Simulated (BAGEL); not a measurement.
**One shape, several levels: triplet C5H7N**

Aim: a comparison of 4 runs (UHF/STO-3G, UHF/3-21G, ROHF/6-31G*, UHF/6-31G*) of triplet C5H7N. 

The results are computed with BAGEL 1.2.2.

**1. The structure to begin with**

C5H7N has 13 atoms, charge 0, and is taken as a triplet. SMILES of the parent species: `Cn1cccc1`. Geometry: relaxed at PBE0-D4/def2-TZVP. That shape belongs to the parent species and isn't relaxed for this state.

Bond lengths: C1–N2 1.438 Å, N2–C3 1.364 Å, C3–C4 1.372 Å, C4–C5 1.415 Å, N2–C6 1.364 Å, C5–C6 1.372 Å, C1–H7 1.094 Å, C1–H8 1.090 Å, C1–H9 1.090 Å, C3–H10 1.079 Å, C4–H11 1.079 Å, C5–H12 1.079 Å, C6–H13 1.079 Å. Some angles: C1–N2–C3 125.4°, C1–N2–C6 125.4°, C3–N2–C6 109.1°, N2–C3–C4 108.3°, C3–C4–C5 107.1°, C4–C5–C6 107.1°, N2–C6–C5 108.3°, N2–C1–H7 111.6°, N2–C1–H8 109.7°, N2–C1–H9 109.7°.

**2. The energy at UHF/STO-3G (density fitting with cc-pvqz-jkfit) (run 1)**

Input file job.json:

```json
{ "bagel": [

{
  "title": "molecule",
  "basis": "sto-3g",
  "df_basis": "cc-pvqz-jkfit",
  "angstrom": "true",
  "geometry": [
    { "atom": "C", "xyz": [   -0.253030,   -0.788910,    1.668190 ] },
    { "atom": "N", "xyz": [   -0.099940,   -0.191970,    0.369000 ] },
    { "atom": "C", "xyz": [    0.417730,   -0.813460,   -0.728880 ] },
    { "atom": "C", "xyz": [    0.493770,    0.102360,   -1.747980 ] },
    { "atom": "C", "xyz": [    0.006530,    1.329920,   -1.241370 ] },
    { "atom": "C", "xyz": [   -0.347560,    1.114540,    0.066800 ] },
    { "atom": "H", "xyz": [    0.652770,   -0.679760,    2.271750 ] },
    { "atom": "H", "xyz": [   -0.476170,   -1.850750,    1.560710 ] },
    { "atom": "H", "xyz": [   -1.083070,   -0.316370,    2.194080 ] },
    { "atom": "H", "xyz": [    0.686670,   -1.857600,   -0.695800 ] },
    { "atom": "H", "xyz": [    0.847980,   -0.093640,   -2.747810 ] },
    { "atom": "H", "xyz": [   -0.087130,    2.262390,   -1.775470 ] },
    { "atom": "H", "xyz": [   -0.758550,    1.783240,    0.806770 ] }
  ]
},
{
  "title": "uhf",
  "nopen": 2
},
{
  "title": "print",
  "file": "orbitals.molden",
  "orbitals": "true"
}

]}
```

Started as:

```bash
BAGEL_NUM_THREADS=1 BAGEL job.json > job.out
```

Output:

```text
* using 1 threads per process

  ===============================================================
  ===============================================================

  *** Geometry ***

  { "atom" : "C", "xyz" : [     -0.478157,     -1.490824,      3.152422 ] },
  { "atom" : "N", "xyz" : [     -0.188859,     -0.362771,      0.697309 ] },
  { "atom" : "C", "xyz" : [      0.789395,     -1.537217,     -1.377384 ] },
  { "atom" : "C", "xyz" : [      0.933090,      0.193432,     -3.303203 ] },
  { "atom" : "C", "xyz" : [      0.012340,      2.513185,     -2.345849 ] },
  { "atom" : "C", "xyz" : [     -0.656793,      2.106175,      0.126234 ] },
  { "atom" : "H", "xyz" : [      1.233557,     -1.284560,      4.292985 ] },
  { "atom" : "H", "xyz" : [     -0.899831,     -3.497411,      2.949314 ] },
  { "atom" : "H", "xyz" : [     -2.046706,     -0.597853,      4.146210 ] },
  { "atom" : "H", "xyz" : [      1.297618,     -3.510355,     -1.314871 ] },
  { "atom" : "H", "xyz" : [      1.602450,     -0.176954,     -5.192608 ] },
  { "atom" : "H", "xyz" : [     -0.164652,      4.275297,     -3.355152 ] },
  { "atom" : "H", "xyz" : [     -1.433452,      3.369835,      1.524574 ] },

  Number of auxiliary basis functions:      993

  Since a DF basis is specified, we compute 2- and 3-index integrals:
    o Being stored without compression. Storage requirement is 0.011 GB

  Number of basis functions:       37
  Number of electrons      :       44

    * METHOD: MOLECULE                             1.18

  *** Open-shell HF ***

  === Nuclear Repulsion ===
   224.9746825421

      * DIIS with orbital gradients will be used.

  === UHF iteration (sto-3g) ===
      0       -244.58645961          0.01575825           0.16
      1       -244.64049146          0.00506117           0.16
      2       -244.64829409          0.00201442           0.16
      3       -244.65053227          0.00066238           0.16
      4       -244.65087273          0.00018984           0.16
      5       -244.65093411          0.00002274           0.17
      6       -244.65093990          0.00001010           0.16
      7       -244.65094116          0.00000402           0.16
      8       -244.65094137          0.00000146           0.16
      9       -244.65094138          0.00000042           0.16
     10       -244.65094138          0.00000019           0.16
     11       -244.65094138          0.00000014           0.16
     12       -244.65094138          0.00000016           0.16
     13       -244.65094138          0.00000009           0.16
     14       -244.65094138          0.00000003           0.16
     15       -244.65094138          0.00000001           0.16
     16       -244.65094138          0.00000001           0.17
    * SCF iteration converged.

    * S^2 (UHF) is 2.0150

    * Permanent dipole moment:
           (    0.023361,     0.093853,    -0.205187) a.u.

    * METHOD: UHF                                  2.91

    * METHOD: PRINT                                0.00

  ===============================================================
```

It took 4.2 s on 1 thread of Arm Neoverse V1, shared host; peak memory 0.11 GiB.

**3. A single-point energy at UHF/3-21G (density fitting with cc-pvqz-jkfit) (run 2)**

Input file calc.json:

```json
{ "bagel": [

{
  "title": "molecule",
  "basis": "3-21g",
  "df_basis": "cc-pvqz-jkfit",
  "angstrom": true,
  "geometry": [
    { "atom": "C", "xyz": [      -0.253030,      -0.788910,       1.668190 ] },
    { "atom": "N", "xyz": [      -0.099940,      -0.191970,       0.369000 ] },
    { "atom": "C", "xyz": [       0.417730,      -0.813460,      -0.728880 ] },
    { "atom": "C", "xyz": [       0.493770,       0.102360,      -1.747980 ] },
    { "atom": "C", "xyz": [       0.006530,       1.329920,      -1.241370 ] },
    { "atom": "C", "xyz": [      -0.347560,       1.114540,       0.066800 ] },
    { "atom": "H", "xyz": [       0.652770,      -0.679760,       2.271750 ] },
    { "atom": "H", "xyz": [      -0.476170,      -1.850750,       1.560710 ] },
    { "atom": "H", "xyz": [      -1.083070,      -0.316370,       2.194080 ] },
    { "atom": "H", "xyz": [       0.686670,      -1.857600,      -0.695800 ] },
    { "atom": "H", "xyz": [       0.847980,      -0.093640,      -2.747810 ] },
    { "atom": "H", "xyz": [      -0.087130,       2.262390,      -1.775470 ] },
    { "atom": "H", "xyz": [      -0.758550,       1.783240,       0.806770 ] }
  ]
},

{ "title": "uhf", "nopen": 2 },

{ "title": "print", "file": "orbitals.molden", "orbitals": true }

]}
```

Started as:

```bash
BAGEL_NUM_THREADS=1 BAGEL calc.json > calc.out
```

Output:

```text
* using 1 threads per process

  ===============================================================
  ===============================================================

  *** Geometry ***

  { "atom" : "C", "xyz" : [     -0.478157,     -1.490824,      3.152422 ] },
  { "atom" : "N", "xyz" : [     -0.188859,     -0.362771,      0.697309 ] },
  { "atom" : "C", "xyz" : [      0.789395,     -1.537217,     -1.377384 ] },
  { "atom" : "C", "xyz" : [      0.933090,      0.193432,     -3.303203 ] },
  { "atom" : "C", "xyz" : [      0.012340,      2.513185,     -2.345849 ] },
  { "atom" : "C", "xyz" : [     -0.656793,      2.106175,      0.126234 ] },
[... 5 lines of this table left out ...]
  { "atom" : "H", "xyz" : [     -0.164652,      4.275297,     -3.355152 ] },
  { "atom" : "H", "xyz" : [     -1.433452,      3.369835,      1.524574 ] },

  Number of auxiliary basis functions:      993

  Since a DF basis is specified, we compute 2- and 3-index integrals:
    o Being stored without compression. Storage requirement is 0.037 GB

  Number of basis functions:       68
  Number of electrons      :       44

    * METHOD: MOLECULE                             1.19

  *** Open-shell HF ***

  === Nuclear Repulsion ===
   224.9746825421

      * DIIS with orbital gradients will be used.

  === UHF iteration (3-21g) ===
      0       -246.19674066          0.02929514           0.30
      1       -246.29670059          0.00846494           0.30
      2       -246.30816235          0.00379881           0.31
      3       -246.31042134          0.00115316           0.30
      4       -246.31129427          0.00041607           0.29
      5       -246.31144997          0.00017335           0.29
[... 14 lines of this table left out ...]
     20       -246.31152279          0.00000001           0.32
     21       -246.31152279          0.00000001           0.33
    * SCF iteration converged.

    * S^2 (UHF) is 2.0176

    * Permanent dipole moment:
           (    0.050069,     0.131195,    -0.270210) a.u.

    * METHOD: UHF                                  7.05

    * METHOD: PRINT                                0.01

  ===============================================================
```

Run time: 8.4 s. Hardware: 1 thread of Arm Neoverse V1, shared host; peak memory 0.18 GiB.

Run 3 isn't shown in full; the table further down has it.

**4. A single-point energy at UHF/6-31G(d) (density fitting with cc-pvqz-jkfit, spherical functions) (run 4)**

Input file input.json:

```json
{ "bagel" : [

{
  "title" : "molecule",
  "basis" : "6-31gs.json",
  "df_basis" : "cc-pvqz-jkfit",
  "angstrom" : true,
  "geometry" : [
    { "atom" : "C", "xyz" : [   -0.253030,   -0.788910,    1.668190 ] },
    { "atom" : "N", "xyz" : [   -0.099940,   -0.191970,    0.369000 ] },
    { "atom" : "C", "xyz" : [    0.417730,   -0.813460,   -0.728880 ] },
    { "atom" : "C", "xyz" : [    0.493770,    0.102360,   -1.747980 ] },
    { "atom" : "C", "xyz" : [    0.006530,    1.329920,   -1.241370 ] },
    { "atom" : "C", "xyz" : [   -0.347560,    1.114540,    0.066800 ] },
    { "atom" : "H", "xyz" : [    0.652770,   -0.679760,    2.271750 ] },
    { "atom" : "H", "xyz" : [   -0.476170,   -1.850750,    1.560710 ] },
    { "atom" : "H", "xyz" : [   -1.083070,   -0.316370,    2.194080 ] },
    { "atom" : "H", "xyz" : [    0.686670,   -1.857600,   -0.695800 ] },
    { "atom" : "H", "xyz" : [    0.847980,   -0.093640,   -2.747810 ] },
    { "atom" : "H", "xyz" : [   -0.087130,    2.262390,   -1.775470 ] },
    { "atom" : "H", "xyz" : [   -0.758550,    1.783240,    0.806770 ] }
  ]
},
{ "title" : "uhf", "nopen" : 2 },
{ "title" : "print", "file" : "orbitals.molden", "orbitals" : true }

]}
```

The basis set 6-31G* is read from a file made from the Basis Set Exchange's data (not shown).

Started as:

```bash
BAGEL_NUM_THREADS=1 BAGEL input.json > input.out
```

Output:

```text
* using 1 threads per process

  ===============================================================
  ===============================================================

  *** Geometry ***

  { "atom" : "C", "xyz" : [     -0.478157,     -1.490824,      3.152422 ] },
  { "atom" : "N", "xyz" : [     -0.188859,     -0.362771,      0.697309 ] },
  { "atom" : "C", "xyz" : [      0.789395,     -1.537217,     -1.377384 ] },
  { "atom" : "C", "xyz" : [      0.933090,      0.193432,     -3.303203 ] },
  { "atom" : "C", "xyz" : [      0.012340,      2.513185,     -2.345849 ] },
  { "atom" : "C", "xyz" : [     -0.656793,      2.106175,      0.126234 ] },
[... 5 lines of this table left out ...]
  { "atom" : "H", "xyz" : [     -0.164652,      4.275297,     -3.355152 ] },
  { "atom" : "H", "xyz" : [     -1.433452,      3.369835,      1.524574 ] },

  Number of auxiliary basis functions:      993

  Since a DF basis is specified, we compute 2- and 3-index integrals:
    o Being stored without compression. Storage requirement is 0.076 GB

  Number of basis functions:       98
  Number of electrons      :       44

    * METHOD: MOLECULE                             1.38

  *** Open-shell HF ***

  === Nuclear Repulsion ===
   224.9746825421

      * DIIS with orbital gradients will be used.

  === UHF iteration (6-31gs.json) ===
      0       -247.51166592          0.02969288           0.47
      1       -247.66199793          0.01327311           0.47
      2       -247.68653630          0.00739773           0.47
      3       -247.69504492          0.00110403           0.46
      4       -247.69610932          0.00044702           0.46
      5       -247.69628600          0.00018249           0.45
[... 14 lines of this table left out ...]
     20       -247.69639548          0.00000001           0.47
     21       -247.69639548          0.00000001           0.45
    * SCF iteration converged.

    * S^2 (UHF) is 2.0198

    * Permanent dipole moment:
           (    0.052399,     0.125165,    -0.253348) a.u.

    * METHOD: UHF                                 10.73

    * METHOD: PRINT                                0.02

  ===============================================================
```

Wall time 12 s (1 thread of Arm Neoverse V1, shared host); peak memory 0.26 GiB.

**5. Overview of the runs**

| run | level | energy (Eh) | dipole moment (D) | ⟨S²⟩ | wall time |
| --- | --- | --- | --- | --- | --- |
| 1 | UHF/STO-3G (density fitting with cc-pvqz-jkfit) | -244.650941 | 0.58 | 2.015 | 4.2 s |
| 2 | UHF/3-21G (density fitting with cc-pvqz-jkfit) | -246.311523 | 0.77 | 2.018 | 8.4 s |
| 3 | ROHF/6-31G* (density fitting with cc-pvqz-jkfit, spherical functions) | -247.687905 | 0.74 | 2.000 | 10 s |
| 4 | UHF/6-31G* (density fitting with cc-pvqz-jkfit, spherical functions) | -247.696395 | 0.73 | 2.020 | 12 s |

**6. Summary of results**

```
            quantity          value
 run 4: total energy  -247.69640 Eh
run 4: dipole moment         0.73 D
         run 4: ⟨S²⟩          2.020
```

In words: The dipole moment (its size) runs from 0.58 D (UHF/STO-3G) to 0.77 D (UHF/3-21G). In run 1 the basis is minimal, so the values are rough. All runs together took 35 s, the longest 12 s.
